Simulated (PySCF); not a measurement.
Constitutional and geometric isomers with formula C4H6. All species are isolated molecules in the gas phase. One relaxed conformer stands for each flexible species; it need not be the lowest. Strings in code marks are SMILES.

The four lowest singlet excitations (Tamm–Dancoff). Computed with TPSSh-D3(BJ)/def2-TZVP // B3LYP-D3(BJ)/def2-TZVP in PySCF. Excitations are Tamm–Dancoff values on a coarser integration grid. The basis has no diffuse functions, so Rydberg states are missing or too high.

```csv
state,energy (eV),wavelength (nm),oscillator strength
S1,6.35,195,1.005
S2,6.87,180,0.000
S3,7.14,174,0.000
S4,7.42,167,0.000
```

Q: Which member gives these states?
(A) `C#CCC`
(B) `C1[C@H]2C[C@@H]12`
(C) `C=CC=C` (C–C–C–C torsion 180°)
(D) `CC1C=C1`

A: C, `C=CC=C` (C–C–C–C torsion 180°)
